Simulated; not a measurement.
C$_{2}$H$_{3}$O$_{2}$ (SMILES [CH2-]OC=O), charge -1, singlet, at the geometry of the source list (a gas-phase anion, which may not be bound at this level); CCSD(T)/6-311G** run with an electronic-structure code.

The program was given this input:
Input:
```yaml
crystal:
  periodic: [false, false, false]
  atoms:
    - {symbol: C, position_ang: [-1.05528800, -0.06733800, 0.00000000]}
    - {symbol: O, position_ang: [-0.83509800, -1.26168100, 0.00000000]}
    - {symbol: O, position_ang: [-0.12407900, 0.90336900, 0.00000000]}
    - {symbol: H, position_ang: [-2.05243900, 0.39112600, 0.00000000]}
    - {symbol: C, position_ang: [1.23282000, 0.41381500, 0.00000000]}
    - {symbol: H, position_ang: [1.41704200, -0.18964400, 0.88939700]}
    - {symbol: H, position_ang: [1.41704200, -0.18964400, -0.88939700]}
basis:
  gaussian:
    orbitals: 6-311G__.json
total_charge: -1
magnetization: {spin_polarized: false}
correlation: {method: ccsd_t}
scf: {lower_state_search: off}
```
The basis file holds 6-311G** in the JSON format of the Basis Set Exchange.

Output, abridged:

```
Functional definition: HF
these checks for a lower state are left out or cut short: stability, starts, cluster_reference, orbital_swaps, neighbouring_geometries, increment
728 factors; integrals over basis functions are off by at most 1.4e-3 eV
mean field evaluation 1: about -6177.6207 eV, gradient 3.9e1 eV
mean field evaluation 2: about -6177.6260 eV, gradient 3.9e1 eV
mean field evaluation 4: about -6181.1187 eV, gradient 5.2e0 eV
mean field evaluation 8: about -6181.1990 eV, gradient 4.9e-1 eV
mean field evaluation 16: about -6181.2017 eV, gradient 2.0e-6 eV
mean field -6181.20174197 eV, -227.1549742485 hartree, gradient 2.0e-6 eV, S^2 0.000000; 0 other end points of the search recorded, 0 dependent functions left out
4 core orbitals not correlated
reference -6181.20174197 eV, -227.1549742485 hartree; 12, 12 occupied and 74, 74 virtual orbitals, 728 factors
second order -18.70644059 eV of doubles, -0.00000000 eV of singles
cycle   1  -18.46889986 eV  change    2.4e-1 eV  update   1.2e-1
cycle   2  -19.05109393 eV  change   -5.8e-1 eV  update   3.8e-2
cycle   3  -19.20613439 eV  change   -1.6e-1 eV  update   2.1e-2
cycle   4  -19.18688219 eV  change    1.9e-2 eV  update   5.6e-3
cycle   5  -19.18527727 eV  change    1.6e-3 eV  update   3.0e-3
cycle   6  -19.18655754 eV  change   -1.3e-3 eV  update   1.1e-3
cycle   7  -19.18600950 eV  change    5.5e-4 eV  update   5.4e-4
cycle   8  -19.18578239 eV  change    2.3e-4 eV  update   2.2e-4
cycle   9  -19.18591795 eV  change   -1.4e-4 eV  update   7.2e-5
cycle  10  -19.18594870 eV  change   -3.1e-5 eV  update   2.8e-5
cycle  11  -19.18592966 eV  change    1.9e-5 eV  update   9.0e-6
perturbative correction -0.73629499 eV, -0.0270583418 hartree
Total energy: -6201.12396662 eV, -227.8871025005 hartree
Checks for a lower state left out: stability, starts, cluster_reference, orbital_swaps, neighbouring_geometries, increment
```
